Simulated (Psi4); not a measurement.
**Si2H3F (SMILES F[Si][SiH3]): UB3LYP/def2-SVPD**

Aim: the vertical ionisation energy of Si2H3F at UB3LYP/def2-SVPD, from 2 runs. 

Program for the calculation: Psi4 1.11.

**1. The system as given**

The species is Si2H3F (6 atoms), meant as a triplet with charge 0. As SMILES, `F[Si][SiH3]`. Geometry: relaxed at GFN2-xTB.

Bond lengths: F1–Si2 1.664 Å, Si2–Si3 2.271 Å, Si3–H4 1.471 Å, Si3–H5 1.463 Å, Si3–H6 1.471 Å. Angles: F1–Si2–Si3 109.4°, Si2–Si3–H4 116.3°, Si2–Si3–H5 100.6°, Si2–Si3–H6 116.1°, H4–Si3–H5 109.3°, H4–Si3–H6 104.9°, H5–Si3–H6 109.4°.

**2. Energy and gradient at UB3LYP/def2-SVPD**

File fh3si2.in:

```
memory 1600 MB

molecule {
  0 3
  F      0.305600    -2.264910     1.255600
  Si     1.182750    -1.160380     0.372400
  Si    -0.176850     0.540110    -0.272780
  H     -1.296890     0.179960    -1.156100
  H      0.771310     1.376770    -1.009080
  H     -0.785920     1.328460     0.809960
  units angstrom
  symmetry c1
  no_reorient
  no_com
}

set basis def2-SVPD
set reference uks
set puream true
set e_convergence 1e-09
set d_convergence 1e-08
set scf_type pk
set dft_radial_points 99
set dft_spherical_points 590
set maxiter 200

E, wfn = gradient('b3lyp', return_wfn=True)
oeprop(wfn, 'WIBERG_LOWDIN_INDICES', 'LOWDIN_CHARGES', 'DIPOLE')
print_variables()
```

Run with:

```console
$ psi4 -n 1 fh3si2.in fh3si2.out
```

fh3si2.out:

```text
[...]
  Running in c1 symmetry.
[...]
  Nuclear repulsion =  132.965292027693152
[...]
  Multiplicity = 3
[...]
  Nalpha       = 21
  Nbeta        = 19
[...]
    Number of basis functions: 95
[...]
   @UKS iter   1:  -680.27614907554198   -3.77174e-01   4.64104e-03 ADIIS/DIIS
[...]
   @UKS iter  12:  -680.36873327900571   -1.47793e-11   7.90087e-09 DIIS
[...]
   @S^2 Observed:                2.003153272E+00
[...]
    Orbital Energies [Eh]
    ---------------------
    Alpha Occupied:
       1A    -66.170979     2A    -66.135899     3A    -24.696057
       4A     -5.334328     5A     -5.305256     6A     -3.697608
       7A     -3.696794     8A     -3.695243     9A     -3.668999
      10A     -3.665924    11A     -3.665667    12A     -1.166742
      13A     -0.591624    14A     -0.528264    15A     -0.449287
      16A     -0.447358    17A     -0.414272    18A     -0.371327
      19A     -0.369407    20A     -0.268559    21A     -0.194429
    Alpha Virtual:
      22A     -0.034085    23A      0.004843    24A      0.011079
      25A      0.028779    26A      0.033791    27A      0.071200
[...]
  @UKS Final Energy:  -680.36873327900571
   => Energetics <=
    Nuclear Repulsion Energy =            132.9652920276931525
    One-Electron Energy =               -1207.5182175546583494
    Two-Electron Energy =                 437.2365157809846323
    DFT Exchange-Correlation Energy =     -43.0523235330250102
    Empirical Dispersion Energy =           0.0000000000000000
    VV10 Nonlocal Energy =                  0.0000000000000000
    Total Energy =                       -680.3687332790057098
[...]
  -Total Gradient:
     Atom            X                  Y                   Z
    ------   -----------------  -----------------  -----------------
       1       -0.002597568179     0.003216351747    -0.001203203717
       2       -0.003832089551     0.013495081780    -0.006909770950
       3        0.007843697778    -0.014121962310     0.006178162401
       4        0.004306395625     0.006570774201     0.005758598849
       5       -0.006047982634    -0.006862960431     0.005575825016
       6        0.000338404994    -0.002350538488    -0.009371012800
[...]
 Multipole Moments:
 ------------------------------------------------------------------------------------
     Multipole            Electronic (a.u.)      Nuclear  (a.u.)        Total (a.u.)
 ------------------------------------------------------------------------------------
 L = 1.  Multiply by 2.5417464519 to convert [e a0] to [Debye]
 Dipole X            :        -29.1405331           29.3313841            0.1908510
 Dipole Y            :         49.9358542          -49.4782834            0.4575708
 Dipole Z            :        -21.7499859           21.4292297           -0.3207562
 Magnitude           :                                                    0.5904910
[...]
```

It took 26 s on 1 thread of Intel Xeon 6975P-C (Granite Rapids), shared host; peak memory 0.77 GiB.

**3. The doublet cation, same level**

File fh3si2.xyz:

```xyz
6
FH3Si2
F      0.305600    -2.264910     1.255600
Si     1.182750    -1.160380     0.372400
Si    -0.176850     0.540110    -0.272780
H     -1.296890     0.179960    -1.156100
H      0.771310     1.376770    -1.009080
H     -0.785920     1.328460     0.809960
```

File fh3si2_ase.py:

```python
import numpy as np
from ase.calculators.psi4 import Psi4
from ase.io import read

a = read('fh3si2.xyz')
calc = Psi4(atoms=a, method='b3lyp', basis='def2-SVPD', memory='1600MB', num_threads=1, charge=1, multiplicity=2, label='fh3si2', reference='uks')
calc.psi4.set_options({'puream': True, 'e_convergence': 1e-09, 'd_convergence': 1e-08, 'scf_type': 'pk', 'dft_radial_points': 99, 'dft_spherical_points': 590, 'maxiter': 200})
a.calc = calc

forces = a.get_forces()
print(f'energy: {a.get_potential_energy():.6f} eV')
print('forces / eV A^-1')
print(np.round(forces, 5))
```

Run with:

```console
$ python fh3si2_ase.py
```

fh3si2.dat, cut to the lines that bear on the results:

```text
[...]
  Running in c1 symmetry.
[...]
  Nuclear repulsion =  132.965292027693152
[...]
  Multiplicity = 2
[...]
  Nalpha       = 20
  Nbeta        = 19
[...]
    Number of basis functions: 95
[...]
   @UKS iter   1:  -679.98981498436206   -9.08382e-02   4.54990e-03 DIIS/ADIIS
[...]
   @UKS iter  13:  -680.08637947657223   -2.16005e-12   4.58192e-09 DIIS
[...]
   @S^2 Observed:                7.540618855E-01
[...]
  @UKS Final Energy:  -680.08637947657223
   => Energetics <=
    Nuclear Repulsion Energy =            132.9652920276931525
    One-Electron Energy =               -1197.8850837722461620
    Two-Electron Energy =                 427.6433469124864928
    DFT Exchange-Correlation Energy =     -42.8099346445055744
    Empirical Dispersion Energy =           0.0000000000000000
    VV10 Nonlocal Energy =                  0.0000000000000000
    Total Energy =                       -680.0863794765721195
[...]
 Multipole Moments:
 ------------------------------------------------------------------------------------
     Multipole            Electronic (a.u.)      Nuclear  (a.u.)        Total (a.u.)
 ------------------------------------------------------------------------------------
 L = 1.  Multiply by 2.5417464519 to convert [e a0] to [Debye]
 Dipole X            :          2.9849408           -2.2961328            0.6888081
 Dipole Y            :         -5.5408661            6.2376681            0.6968020
 Dipole Z            :          2.4788898           -3.0727639           -0.5938741
 Magnitude           :                                                    1.1457207
[...]
  -Total Gradient:
     Atom            X                  Y                   Z
    ------   -----------------  -----------------  -----------------
       1       -0.020731320664    -0.022597292788     0.018801097028
       2        0.003737151310     0.052731327145    -0.032057593055
       3        0.030325443550    -0.047520756717     0.019953483220
       4        0.000716731636     0.015150706281     0.004630843396
       5       -0.009681517772    -0.001594591357     0.003417333765
       6       -0.004355958936     0.003776807957    -0.014716160936
[...]
```

The script printed:

```text
Memory set to   1.490 GiB by Python driver.
  Threads set to 1 by Python driver.

  Memory set to   1.490 GiB by Python driver.
  Threads set to 1 by Python driver.
energy: -18506.093002 eV
forces / eV A^-1
[[ 1.06605  1.162   -0.96679]
 [-0.19217 -2.71155  1.64847]
 [-1.5594   2.44362 -1.02605]
 [-0.03686 -0.77908 -0.23813]
 [ 0.49784  0.082   -0.17573]
 [ 0.22399 -0.19421  0.75674]]
```

Run time: 26 s. Hardware: 1 thread of Intel Xeon 6975P-C (Granite Rapids), shared host; peak memory 0.78 GiB.

**4. Outcome**

Level: UB3LYP/def2-SVPD.

```
                                          quantity          value
                      triplet Si2H3F: total energy  -680.36873 Eh
                     triplet Si2H3F: dipole moment         1.50 D
triplet Si2H3F: HOMO energy (highest over α and β)       -5.29 eV
 triplet Si2H3F: LUMO energy (lowest over α and β)       -4.30 eV
                              triplet Si2H3F: ⟨S²⟩          2.003
          triplet Si2H3F: largest force on an atom     0.889 eV/Å
                      doublet cation: total energy  -680.08638 Eh
doublet cation: HOMO energy (highest over α and β)      -13.77 eV
 doublet cation: LUMO energy (lowest over α and β)      -10.93 eV
                              doublet cation: ⟨S²⟩          0.754
          doublet cation: largest force on an atom     3.179 eV/Å
vertical ionisation energy (to the doublet cation)       7.683 eV
```

**Reading.** Removing an electron at fixed nuclei costs 7.68 eV (177 kcal/mol). The largest force (triplet Si2H3F) is 0.89 eV/Å: the shape isn't a stationary point for this species at this level.
